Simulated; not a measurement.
# C3H6N2O: geometry at several levels

Aim: geometry at several levels, for C3H6N2O, with the cost of each level.

Method: the levels named in each step.

## 1. Starting point

Bond lengths: C2–C3 1.364 Å, C3–N4 1.366 Å, N4–C5 1.351 Å, C2–N6 1.359 Å, C5–N6 1.304 Å, O1–H7 0.973 Å, O1–H8 0.959 Å, C2–H9 1.071 Å, C3–H10 1.070 Å, N4–H11 1.007 Å, C5–H12 1.071 Å. Angles: C2–C3–N4 105.7°, C2–C3–H10 131.8°, N4–C3–H10 122.5°, C3–C2–N6 109.8°, C3–C2–H9 129.2°, N6–C2–H9 121.0°, C3–N4–C5 106.9°, C3–N4–H11 126.1°, C5–N4–H11 127.0°, N4–C5–N6 111.5°, N4–C5–H12 123.8°, N6–C5–H12 124.6°, C2–N6–C5 106.1°, H7–O1–H8 106.0°.

Coordinates:

```xyz
12

O    -0.2594   -2.2310   -2.2398
C    -1.0268    0.7790    0.3142
C    -0.2919    1.4852    1.2206
N     0.9482    0.9114    1.2189
C     0.9106   -0.1014    0.3248
N    -0.2631   -0.2031   -0.2337
H    -0.2572   -1.5319   -1.5632
H    -1.1774   -2.3596   -2.4846
H    -2.0480    0.9116    0.0202
H    -0.5389    2.3173    1.8459
H     1.7347    1.1954    1.7795
H     1.7461   -0.7346    0.1057
```

## 2. A rough first relaxation, PBE-D4/def2-SVP

The input, input.yaml:

```yaml
crystal:
  periodic: [false, false, false]
  atoms:
    - { symbol: O, position_ang: [-0.25937, -2.23097, -2.23978] }
    - { symbol: C, position_ang: [-1.02676, 0.77898, 0.31418] }
    - { symbol: C, position_ang: [-0.29188, 1.48517, 1.2206] }
    - { symbol: "N", position_ang: [0.94821, 0.91139, 1.21891] }
    - { symbol: C, position_ang: [0.9106, -0.10138, 0.3248] }
    - { symbol: "N", position_ang: [-0.26313, -0.20308, -0.23373] }
    - { symbol: H, position_ang: [-0.25717, -1.53188, -1.56318] }
    - { symbol: H, position_ang: [-1.17741, -2.3596, -2.48456] }
    - { symbol: H, position_ang: [-2.04805, 0.91161, 0.02015] }
    - { symbol: H, position_ang: [-0.53887, 2.31734, 1.84592] }
    - { symbol: H, position_ang: [1.73469, 1.19545, 1.77953] }
    - { symbol: H, position_ang: [1.7461, -0.73459, 0.10566] }
basis:
  gaussian: { orbitals: def2-SVP }
hamiltonian:
  xc: pbe
  dispersion: d4
relax:
  f_tol: 0.03
  max_steps: 200
```

Command:

```
dft run input.yaml --threads 4 --pin off --max-ram 10240MiB --backend cpu --events-out ev --progress --plain --runs-dir out
```

Output, cut to the lines that bear on the results:

```text
Warning: RAYON_NUM_THREADS=4 ignored (pool sized by the plan → 4); use --threads N
[...]
Functional definition: PBE
[...]
1309 factors; their error is unknown
[...]
mean field -8219.69283289 eV, -302.0681401008 hartree, gradient 2.5e-5 eV, S^2 0.000000; 0 other end points of the search recorded, 0 dependent functions left out
[...]
reference -8219.69286694 eV, -302.0681413522 hartree; 23, 23 occupied and 91, 91 virtual orbitals, 1309 factors
relax step   1: F+E_penalty+E_count = -8219.91558080 eV  Δ(F+E_penalty+E_count) = +0.000e0 eV  max|allowed force component| = 1.032e0 eV/Å  Δτ_max = 0.0000 Å  (31 SCF iters, accepted)
[...]
Atom 4 at     0.631558    -0.157205     0.070527 Å, force    -0.001033    -0.000390     0.001001 eV/Å
Atom 5 at    -0.591266     0.017603    -0.411941 Å, force    -0.000765    -0.000912    -0.002055 eV/Å
Atom 6 at    -0.411869    -1.272373    -1.821111 Å, force    -0.001193     0.007552     0.000856 eV/Å
Atom 7 at    -0.285313    -2.771246    -1.645707 Å, force     0.002013    -0.000798    -0.001383 eV/Å
Atom 8 at    -2.178378     1.376687     0.158512 Å, force    -0.000337     0.000880     0.000314 eV/Å
Atom 9 at    -0.323949     2.231107     2.076721 Å, force     0.000015     0.000847     0.000132 eV/Å
Atom 10 at     1.742298     0.765562     1.642612 Å, force    -0.000244    -0.001982     0.001006 eV/Å
Atom 11 at     1.351340    -0.886183    -0.323221 Å, force    -0.002557     0.001691    -0.001536 eV/Å
Dipole moment:     0.259724     0.345741     0.913406 e Å
```

Run time: 39 s. Hardware: 4 threads of Arm Neoverse N1, shared host; peak memory 0.15 GiB.

The steps of the relaxation:

```csv
step,E - E(step 1) (eV),largest force component (eV/Å)
1,0.0000,1.0324
2,-0.1039,0.5129
3,-0.0907,1.5364
4,-0.1220,0.4004
5,-0.1307,0.1824
6,-0.1424,0.1791
7,-0.1476,0.7740
8,-0.1817,0.2461
9,-0.1891,0.7280
10,-0.1726,1.2240
11,-0.2086,0.5145
12,-0.2193,0.2115
13,-0.2205,0.1760
14,0.0607,1.7085
15,-0.2236,0.1113
16,-0.2241,0.1375
17,-0.2251,0.1492
18,-0.2258,0.0706
19,-0.2260,0.0081
```

Step 1 is the start. Steps 3, 10, 14 were tried and not accepted.

Before: Bond lengths: C2–C3 1.364 Å, C3–N4 1.366 Å, N4–C5 1.351 Å, C2–N6 1.359 Å, C5–N6 1.304 Å, O1–H7 0.973 Å, O1–H8 0.959 Å, C2–H9 1.071 Å, C3–H10 1.070 Å, N4–H11 1.007 Å, C5–H12 1.071 Å. Angles: C2–C3–N4 105.7°, C2–C3–H10 131.8°, N4–C3–H10 122.5°, C3–C2–N6 109.8°, C3–C2–H9 129.2°, N6–C2–H9 121.0°, C3–N4–C5 106.9°, C3–N4–H11 126.1°, C5–N4–H11 127.0°, N4–C5–N6 111.5°, N4–C5–H12 123.8°, N6–C5–H12 124.6°, C2–N6–C5 106.1°, H7–O1–H8 106.0°.

After: Bond lengths: C2–C3 1.385 Å, C3–N4 1.382 Å, N4–C5 1.366 Å, C2–N6 1.376 Å, C5–N6 1.326 Å, O1–H7 0.990 Å, O1–H8 0.975 Å, C2–H9 1.097 Å, C3–H10 1.095 Å, N4–H11 1.020 Å, C5–H12 1.098 Å. Angles: C2–C3–N4 105.1°, C2–C3–H10 132.6°, N4–C3–H10 122.4°, C3–C2–N6 110.2°, C3–C2–H9 128.0°, N6–C2–H9 121.9°, C3–N4–C5 107.7°, C3–N4–H11 126.0°, C5–N4–H11 126.2°, N4–C5–N6 111.0°, N4–C5–H12 124.8°, N6–C5–H12 124.2°, C2–N6–C5 106.0°, H7–O1–H8 100.8°.

## 3. Relaxation, HF/STO-3G

The input, input.yaml:

```yaml
crystal:
  periodic: [false, false, false]
  atoms:
    - { symbol: O, position_ang: [0.08299824, -2.04808131, -2.18601671] }
    - { symbol: C, position_ang: [-1.15699294, 1.02135726, 0.34094745] }
    - { symbol: C, position_ang: [-0.25911891, 1.46346935, 1.29905165] }
    - { symbol: "N", position_ang: [0.87565375, 0.69774235, 1.10812645] }
    - { symbol: C, position_ang: [0.63155772, -0.15720524, 0.07052748] }
    - { symbol: "N", position_ang: [-0.59126638, 0.01760334, -0.41194141] }
    - { symbol: H, position_ang: [-0.4118689, -1.27237312, -1.82111134] }
    - { symbol: H, position_ang: [-0.28531281, -2.77124588, -1.64570702] }
    - { symbol: H, position_ang: [-2.17837824, 1.37668707, 0.15851154] }
    - { symbol: H, position_ang: [-0.32394942, 2.23110689, 2.07672094] }
    - { symbol: H, position_ang: [1.74229765, 0.76556232, 1.64261236] }
    - { symbol: H, position_ang: [1.35134024, -0.88618303, -0.32322138] }
basis:
  gaussian: { orbitals: STO-3G }
hamiltonian:
  xc: hf
relax:
  f_tol: 0.002
  max_steps: 150
```

Command:

```
dft run input.yaml --threads 4 --pin off --max-ram 10240MiB --backend cpu --events-out ev --progress --plain --runs-dir out
```

Output:

```text
Warning: RAYON_NUM_THREADS=4 ignored (pool sized by the plan → 4); use --threads N
The last accepted step is kept in <dir> (removed where the run ends without a failure and the disk answers)
Engine: dft, aarch64-unknown-linux-gnu
Functional definition: HF
  exchange = exact_x
  correlation = 0
555 factors; integrals over basis functions are off by at most 1.4e-5 eV
mean field evaluation 1: about -8077.3611 eV, gradient 2.9e1 eV
mean field evaluation 2: about -8077.5691 eV, gradient 2.9e1 eV
mean field evaluation 4: about -8080.5386 eV, gradient 2.9e0 eV
mean field evaluation 8: about -8080.5784 eV, gradient 3.1e-2 eV
mean field -8080.57610459 eV, -296.9556946324 hartree, gradient 2.2e-5 eV, S^2 0.000000; 0 other end points of the search recorded, 0 dependent functions left out
the calculation of the forces begins
reference -8080.57610459 eV, -296.9556946324 hartree; 23, 23 occupied and 13, 13 virtual orbitals, 555 factors
relax step   1: F+E_penalty+E_count = -8080.57610459 eV  Δ(F+E_penalty+E_count) = +0.000e0 eV  max|allowed force component| = 1.902e0 eV/Å  Δτ_max = 0.0000 Å  (29 SCF iters, accepted)
these checks for a lower state are left out or cut short: starts, cluster_reference, orbital_swaps, neighbouring_geometries, increment
555 factors; integrals over basis functions are off by at most 1.5e-5 eV
mean field evaluation 16: about -8080.4792 eV, gradient 1.9e-4 eV
mean field -8080.69237822 eV, -296.9599676097 hartree, gradient 1.5e-5 eV, S^2 0.000000; 0 other end points of the search recorded, 0 dependent functions left out
the calculation of the forces begins
reference -8080.69237822 eV, -296.9599676097 hartree; 23, 23 occupied and 13, 13 virtual orbitals, 555 factors
relax step   2: F+E_penalty+E_count = -8080.69237822 eV  Δ(F+E_penalty+E_count) = -1.163e-1 eV  max|allowed force component| = 6.598e-1 eV/Å  Δτ_max = 0.1964 Å  (35 SCF iters, accepted)
these checks for a lower state are left out or cut short: starts, cluster_reference, orbital_swaps, neighbouring_geometries, increment
555 factors; integrals over basis functions are off by at most 1.5e-5 eV
mean field -8080.71992645 eV, -296.9609799884 hartree, gradient 1.7e-5 eV, S^2 0.000000; 0 other end points of the search recorded, 0 dependent functions left out
the calculation of the forces begins
reference -8080.71992645 eV, -296.9609799884 hartree; 23, 23 occupied and 13, 13 virtual orbitals, 555 factors
relax step   3: F+E_penalty+E_count = -8080.71992645 eV  Δ(F+E_penalty+E_count) = -2.755e-2 eV  max|allowed force component| = 2.949e-1 eV/Å  Δτ_max = 0.1252 Å  (27 SCF iters, accepted)
[... from here on, the SCF cycles and remarks between the steps are left out ...]
relax step   4: F+E_penalty+E_count = -8080.70995948 eV  Δ(F+E_penalty+E_count) = +9.967e-3 eV  max|allowed force component| = 1.317e0 eV/Å  Δτ_max = 0.1961 Å  (34 SCF iters, rejected (line search))
relax step   5: F+E_penalty+E_count = -8080.72734114 eV  Δ(F+E_penalty+E_count) = -7.415e-3 eV  max|allowed force component| = 2.718e-1 eV/Å  Δτ_max = 0.0746 Å  (26 SCF iters, accepted)
relax step   6: F+E_penalty+E_count = -8080.73575631 eV  Δ(F+E_penalty+E_count) = -8.415e-3 eV  max|allowed force component| = 2.162e-1 eV/Å  Δτ_max = 0.1000 Å  (26 SCF iters, accepted)
relax step   7: F+E_penalty+E_count = -8080.74041252 eV  Δ(F+E_penalty+E_count) = -4.656e-3 eV  max|allowed force component| = 8.039e-1 eV/Å  Δτ_max = 0.1457 Å  (34 SCF iters, accepted)
relax step   8: F+E_penalty+E_count = -8080.75388841 eV  Δ(F+E_penalty+E_count) = -1.348e-2 eV  max|allowed force component| = 1.307e-1 eV/Å  Δτ_max = 0.0706 Å  (26 SCF iters, accepted)
relax step   9: F+E_penalty+E_count = -8080.72325723 eV  Δ(F+E_penalty+E_count) = +3.063e-2 eV  max|allowed force component| = 1.273e0 eV/Å  Δτ_max = 0.1499 Å  (35 SCF iters, rejected (line search))
relax step  10: F+E_penalty+E_count = -8080.75749572 eV  Δ(F+E_penalty+E_count) = -3.607e-3 eV  max|allowed force component| = 1.034e-1 eV/Å  Δτ_max = 0.0505 Å  (26 SCF iters, accepted)
relax step  11: F+E_penalty+E_count = -8080.75926152 eV  Δ(F+E_penalty+E_count) = -1.766e-3 eV  max|allowed force component| = 2.303e-1 eV/Å  Δτ_max = 0.0975 Å  (27 SCF iters, accepted)
relax step  12: F+E_penalty+E_count = -8080.76318642 eV  Δ(F+E_penalty+E_count) = -3.925e-3 eV  max|allowed force component| = 1.769e-1 eV/Å  Δτ_max = 0.0813 Å  (26 SCF iters, accepted)
relax step  13: F+E_penalty+E_count = -8080.71685781 eV  Δ(F+E_penalty+E_count) = +4.633e-2 eV  max|allowed force component| = 1.472e0 eV/Å  Δτ_max = 0.0777 Å  (27 SCF iters, rejected (line search))
relax step  14: F+E_penalty+E_count = -8080.76501832 eV  Δ(F+E_penalty+E_count) = -1.832e-3 eV  max|allowed force component| = 6.217e-2 eV/Å  Δτ_max = 0.0375 Å  (26 SCF iters, accepted)
relax step  15: F+E_penalty+E_count = -8080.76479252 eV  Δ(F+E_penalty+E_count) = +2.258e-4 eV  max|allowed force component| = 1.548e-1 eV/Å  Δτ_max = 0.0492 Å  (27 SCF iters, rejected (line search))
relax step  16: F+E_penalty+E_count = -8080.76574722 eV  Δ(F+E_penalty+E_count) = -7.289e-4 eV  max|allowed force component| = 2.775e-2 eV/Å  Δτ_max = 0.0245 Å  (29 SCF iters, accepted)
relax step  17: F+E_penalty+E_count = -8080.76654734 eV  Δ(F+E_penalty+E_count) = -8.001e-4 eV  max|allowed force component| = 4.395e-2 eV/Å  Δτ_max = 0.0496 Å  (27 SCF iters, accepted)
relax step  18: F+E_penalty+E_count = -8080.76717895 eV  Δ(F+E_penalty+E_count) = -6.316e-4 eV  max|allowed force component| = 7.313e-2 eV/Å  Δτ_max = 0.0717 Å  (27 SCF iters, accepted)
relax step  19: F+E_penalty+E_count = -8080.76703683 eV  Δ(F+E_penalty+E_count) = +1.421e-4 eV  max|allowed force component| = 1.693e-1 eV/Å  Δτ_max = 0.0848 Å  (25 SCF iters, rejected (line search))
relax step  20: F+E_penalty+E_count = -8080.76750148 eV  Δ(F+E_penalty+E_count) = -3.225e-4 eV  max|allowed force component| = 4.069e-2 eV/Å  Δτ_max = 0.0414 Å  (26 SCF iters, accepted)
relax step  21: F+E_penalty+E_count = -8080.76742625 eV  Δ(F+E_penalty+E_count) = +7.523e-5 eV  max|allowed force component| = 1.197e-1 eV/Å  Δτ_max = 0.0538 Å  (27 SCF iters, rejected (line search))
relax step  22: F+E_penalty+E_count = -8080.76765790 eV  Δ(F+E_penalty+E_count) = -1.564e-4 eV  max|allowed force component| = 3.918e-2 eV/Å  Δτ_max = 0.0262 Å  (27 SCF iters, accepted)
relax step  23: F+E_penalty+E_count = -8080.76773880 eV  Δ(F+E_penalty+E_count) = -8.090e-5 eV  max|allowed force component| = 5.449e-2 eV/Å  Δτ_max = 0.0274 Å  (26 SCF iters, accepted)
relax step  24: F+E_penalty+E_count = -8080.76784965 eV  Δ(F+E_penalty+E_count) = -1.109e-4 eV  max|allowed force component| = 5.899e-2 eV/Å  Δτ_max = 0.0264 Å  (26 SCF iters, accepted)
relax step  25: F+E_penalty+E_count = -8080.76797551 eV  Δ(F+E_penalty+E_count) = -1.259e-4 eV  max|allowed force component| = 3.494e-2 eV/Å  Δτ_max = 0.0222 Å  (28 SCF iters, accepted)
relax step  26: F+E_penalty+E_count = -8080.76806216 eV  Δ(F+E_penalty+E_count) = -8.664e-5 eV  max|allowed force component| = 2.167e-2 eV/Å  Δτ_max = 0.0285 Å  (27 SCF iters, accepted)
relax step  27: F+E_penalty+E_count = -8080.76807421 eV  Δ(F+E_penalty+E_count) = -1.206e-5 eV  max|allowed force component| = 7.772e-2 eV/Å  Δτ_max = 0.0367 Å  (27 SCF iters, accepted)
relax step  28: F+E_penalty+E_count = -8080.76816834 eV  Δ(F+E_penalty+E_count) = -9.413e-5 eV  max|allowed force component| = 1.713e-2 eV/Å  Δτ_max = 0.0042 Å  (28 SCF iters, accepted)
relax step  29: F+E_penalty+E_count = -8080.76818949 eV  Δ(F+E_penalty+E_count) = -2.115e-5 eV  max|allowed force component| = 7.445e-3 eV/Å  Δτ_max = 0.0104 Å  (29 SCF iters, accepted)
relax step  30: F+E_penalty+E_count = -8080.76819459 eV  Δ(F+E_penalty+E_count) = -5.096e-6 eV  max|allowed force component| = 4.153e-2 eV/Å  Δτ_max = 0.0267 Å  (26 SCF iters, accepted)
relax step  31: F+E_penalty+E_count = -8080.76822142 eV  Δ(F+E_penalty+E_count) = -2.683e-5 eV  max|allowed force component| = 1.203e-2 eV/Å  Δτ_max = 0.0048 Å  (30 SCF iters, accepted)
relax step  32: F+E_penalty+E_count = -8080.76823577 eV  Δ(F+E_penalty+E_count) = -1.434e-5 eV  max|allowed force component| = 5.901e-3 eV/Å  Δτ_max = 0.0071 Å  (29 SCF iters, accepted)
relax step  33: F+E_penalty+E_count = -8080.76824640 eV  Δ(F+E_penalty+E_count) = -1.063e-5 eV  max|allowed force component| = 7.976e-3 eV/Å  Δτ_max = 0.0148 Å  (28 SCF iters, accepted)
relax step  34: F+E_penalty+E_count = -8080.76824805 eV  Δ(F+E_penalty+E_count) = -1.648e-6 eV  max|allowed force component| = 2.353e-2 eV/Å  Δτ_max = 0.0151 Å  (28 SCF iters, accepted)
relax step  35: F+E_penalty+E_count = -8080.76825391 eV  Δ(F+E_penalty+E_count) = -5.860e-6 eV  max|allowed force component| = 7.436e-3 eV/Å  Δτ_max = 0.0002 Å  (30 SCF iters, accepted)
relax step  36: F+E_penalty+E_count = -8080.76825584 eV  Δ(F+E_penalty+E_count) = -1.932e-6 eV  max|allowed force component| = 3.364e-3 eV/Å  Δτ_max = 0.0038 Å  (30 SCF iters, accepted)
relax step  37: F+E_penalty+E_count = -8080.76825733 eV  Δ(F+E_penalty+E_count) = -1.487e-6 eV  max|allowed force component| = 1.668e-3 eV/Å  Δτ_max = 0.0078 Å  (28 SCF iters, accepted)
relax step  38: F+E_penalty+E_count = -8080.76825654 eV  Δ(F+E_penalty+E_count) = +7.911e-7 eV  max|allowed force component| = 8.621e-3 eV/Å  Δτ_max = 0.0116 Å  (28 SCF iters, rejected (line search))
relax step  39: F+E_penalty+E_count = -8080.76825798 eV  Δ(F+E_penalty+E_count) = -6.507e-7 eV  max|allowed force component| = 2.905e-3 eV/Å  Δτ_max = 0.0057 Å  (29 SCF iters, accepted)
these checks for a lower state are left out or cut short: starts, cluster_reference, orbital_swaps, neighbouring_geometries, increment
555 factors; integrals over basis functions are off by at most 1.8e-5 eV
mean field evaluation 288: about -8080.7683 eV, gradient 4.1e-4 eV
mean field -8080.76825824 eV, -296.9627561489 hartree, gradient 1.6e-5 eV, S^2 0.000000; 0 other end points of the search recorded, 0 dependent functions left out
the calculation of the forces begins
reference -8080.76825824 eV, -296.9627561489 hartree; 23, 23 occupied and 13, 13 virtual orbitals, 555 factors
relax step  40: F+E_penalty+E_count = -8080.76825824 eV  Δ(F+E_penalty+E_count) = -2.617e-7 eV  max|allowed force component| = 1.412e-3 eV/Å  Δτ_max = 0.0026 Å  (30 SCF iters, accepted)
555 factors; integrals over basis functions are off by at most 1.8e-5 eV
mean field -8080.76825824 eV, -296.9627561489 hartree, gradient 1.6e-5 eV, S^2 0.000000; 1 other end points of the search recorded, 0 dependent functions left out
the calculation of the forces begins
reference -8080.76825824 eV, -296.9627561489 hartree; 23, 23 occupied and 13, 13 virtual orbitals, 555 factors
Total energy: -8080.76825824 eV, -296.9627561489 hartree
Atom 0 at    -0.491078    -2.117940    -2.503290 Å, force    -0.001298    -0.000772     0.000330 eV/Å
Atom 1 at    -0.973040     0.721664     0.293686 Å, force    -0.000525     0.000038     0.001042 eV/Å
Atom 2 at    -0.334423     1.444795     1.233902 Å, force    -0.000113     0.000121    -0.000568 eV/Å
Atom 3 at     0.966668     0.952544     1.276593 Å, force     0.000354     0.000212    -0.000158 eV/Å
Atom 4 at     1.039212    -0.059224     0.339827 Å, force    -0.000321    -0.000067     0.000268 eV/Å
Atom 5 at    -0.110391    -0.234861    -0.278303 Å, force     0.000597     0.000028    -0.000778 eV/Å
Atom 6 at    -0.326783    -1.445037    -1.797144 Å, force    -0.000055    -0.000112     0.000185 eV/Å
Atom 7 at    -1.308950    -2.544976    -2.148437 Å, force     0.001412     0.000813    -0.000495 eV/Å
Atom 8 at    -1.999587     0.809210    -0.027710 Å, force    -0.000028    -0.000050     0.000016 eV/Å
Atom 9 at    -0.659617     2.250633     1.873927 Å, force     0.000060     0.000088    -0.000048 eV/Å
Atom 10 at     1.723038     1.278694     1.880505 Å, force    -0.000076    -0.000281     0.000210 eV/Å
Atom 11 at     1.951911    -0.617061     0.164944 Å, force    -0.000008    -0.000017    -0.000003 eV/Å
Dipole moment:     0.260830     0.573505     0.932034 e Å
```

It took 24 s on 4 threads of Arm Neoverse N1, shared host; peak memory 0.11 GiB.

Relaxation path:

```
step  energy from step 1 (eV)  largest force component (eV/Å)
   1                   0.0000                          1.9020
   2                  -0.1163                          0.6598
   3                  -0.1438                          0.2949
   4                  -0.1339                          1.3167
   5                  -0.1512                          0.2718
   6                  -0.1597                          0.2162
   7                  -0.1643                          0.8039
   8                  -0.1778                          0.1307
   9                  -0.1472                          1.2733
  10                  -0.1814                          0.1034
  11                  -0.1832                          0.2303
  12                  -0.1871                          0.1769
  13                  -0.1408                          1.4721
  14                  -0.1889                          0.0622
  15                  -0.1887                          0.1548
  16                  -0.1896                          0.0278
  17                  -0.1904                          0.0440
  18                  -0.1911                          0.0731
  19                  -0.1909                          0.1693
  20                  -0.1914                          0.0407
  21                  -0.1913                          0.1197
  22                  -0.1916                          0.0392
  23                  -0.1916                          0.0545
  24                  -0.1917                          0.0590
  25                  -0.1919                          0.0349
  26                  -0.1920                          0.0217
  27                  -0.1920                          0.0777
  28                  -0.1921                          0.0171
  29                  -0.1921                          0.0074
  30                  -0.1921                          0.0415
  31                  -0.1921                          0.0120
  32                  -0.1921                          0.0059
  33                  -0.1921                          0.0080
  34                  -0.1921                          0.0235
  35                  -0.1921                          0.0074
  36                  -0.1922                          0.0034
  37                  -0.1922                          0.0017
  38                  -0.1922                          0.0086
  39                  -0.1922                          0.0029
  40                  -0.1922                          0.0014
```

Step 1 is the start. Steps 4, 9, 13, 15, 19, 21, 38 were tried and not accepted.

Before: Bond lengths: C2–C3 1.385 Å, C3–N4 1.382 Å, N4–C5 1.366 Å, C2–N6 1.376 Å, C5–N6 1.326 Å, O1–H7 0.990 Å, O1–H8 0.975 Å, C2–H9 1.097 Å, C3–H10 1.095 Å, N4–H11 1.020 Å, C5–H12 1.098 Å. Angles: C2–C3–N4 105.1°, C2–C3–H10 132.6°, N4–C3–H10 122.4°, C3–C2–N6 110.2°, C3–C2–H9 128.0°, N6–C2–H9 121.9°, C3–N4–C5 107.7°, C3–N4–H11 126.0°, C5–N4–H11 126.2°, N4–C5–N6 111.0°, N4–C5–H12 124.8°, N6–C5–H12 124.2°, C2–N6–C5 106.0°, H7–O1–H8 100.8°.

After: Bond lengths: C2–C3 1.347 Å, C3–N4 1.392 Å, N4–C5 1.381 Å, C2–N6 1.409 Å, C5–N6 1.317 Å, O1–H7 0.989 Å, O1–H8 0.989 Å, C2–H9 1.079 Å, C3–H10 1.079 Å, N4–H11 1.021 Å, C5–H12 1.084 Å. Angles: C2–C3–N4 105.9°, C2–C3–H10 132.2°, N4–C3–H10 121.8°, C3–C2–N6 110.9°, C3–C2–H9 128.0°, N6–C2–H9 121.1°, C3–N4–C5 106.7°, C3–N4–H11 126.7°, C5–N4–H11 126.6°, N4–C5–N6 111.7°, N4–C5–H12 122.1°, N6–C5–H12 126.2°, C2–N6–C5 104.7°, H7–O1–H8 100.1°.

(Continued in part 2 of 2.)
